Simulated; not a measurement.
Energy of hypothetical simple cubic Al (space group No. 221, one atom per cell) less that of fcc Al, by level of theory

No measured value is used here.

```csv
level (code),value (meV/atom)
PBE,[?]
PBEsol,403
PBE-D3(BJ),434
r²SCAN,456
```

### Question
Some entries are withheld; supply them.

### Answer

- PBE, value (meV/atom): 372

Each level is taken at its own relaxed cell. The program's density-functional and Hartree–Fock values are scalar-relativistic unless marked +SOC, with PAW data made under PBE.
